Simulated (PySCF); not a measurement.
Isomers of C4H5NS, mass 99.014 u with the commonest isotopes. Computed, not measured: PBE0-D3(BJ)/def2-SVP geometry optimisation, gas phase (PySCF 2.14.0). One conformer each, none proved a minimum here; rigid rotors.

Question: Order these by rotational constant C, smallest first.
A. `[CH3:1][C:2](=[S:3])[CH2:4][C:5]#[N:6]` with C1–C2–C4–C5 -39°
B. 2-methylthiazole (`Cc1nccs1`)
C. 4-methylisothiazole, `Cc1cnsc1`

Answer: A (1381 MHz), C (1896 MHz), B (2056 MHz).

Question: Order these by radius of gyration √(Σ m r²/M), largest first.
A. 2-methylthiazole, `Cc1nccs1`
B. `[CH3:1][C:2](=[S:3])[CH2:4][C:5]#[N:6]` with C1–C2–C4–C5 -39°
C. 4-methylisothiazole, `CC1=CSN=C1`

Answer: B (1.952 Å), C (1.646 Å), A (1.581 Å).

Question: Order these by dipole moment, smallest first.
A. 4-methylisothiazole (`CC1=CSN=C1`)
B. 5-methylthiazole (`s1cncc1C`)
C. `Cc1nccs1` (2-methylthiazole)
D. `Nc1cccs1`
E. `[CH3:1][C:2](=[S:3])[CH2:4][C:5]#[N:6]` with C1–C2–C4–C5 -39°
F. 5-methyl-isothiazole (`c1cnsc1C`)

Answer: C (1.19 D), D (1.86 D), B (2.02 D), E (2.17 D), A (2.80 D), F (3.01 D).

```tsv
SMILES	point group	Ia (u·Å²)	Ib (u·Å²)	Ic (u·Å²)	κ	μa (D)	μb (D)	μc (D)
Cc1nccs1	near Cs	94.76	154.29	245.85	-0.26	0.11	1.19	0.04
Cc1cnsc1	Cs	68.66	201.05	266.55	-0.77	2.32	1.57	0.00
Cc1cscn1	Cs	68.87	199.74	265.45	-0.77	0.23	1.20	0.00
Cc1ccns1	near Cs	89.45	161.44	247.71	-0.40	2.73	1.26	0.02
Nc1cccs1	–	94.97	156.01	250.49	-0.26	1.47	0.42	1.06
Cc1cncs1	Cs	93.67	158.74	249.23	-0.31	1.76	1.00	0.01
CC(=S)CC#N	C1	74.13	314.75	365.87	-0.92	1.24	0.31	1.75
```

Run times: 7 timed runs behind this (PBE0-D3(BJ)/def2-SVP geometry optimisation; inputs of 11 atoms) took 30 to 58 s of wall time each (median 45 s), on one thread of various Arm Neoverse and Intel Xeon processors (where recorded). Some hosts were shared with other jobs.
